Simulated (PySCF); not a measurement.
Gas-phase reaction: 2 C2H5OH + C4H10 (n-butane) ⇌ CH3COOH + 6 CH3

Computed with PySCF and rigid-rotor harmonic-oscillator thermochemistry at 1 bar. Table values come from the NASA 1993 polynomials. † marks an energy on the PBE0/def2-TZVP geometry and frequencies. MP2 freezes the core. Open shells (unrestricted): CH3 (multiplicity 2); the rest are closed-shell singlets. MP2 isn't extrapolated to the basis-set limit.

M06-2X/def2-TZVP† gives ΔH°(298 K) = 1052.5 kJ.

Task: What does MP2/def2-TZVPP† give, and where does the table lie?

Result: MP2/def2-TZVPP†: 1065.7 kJ. Table: 1044.8 kJ.
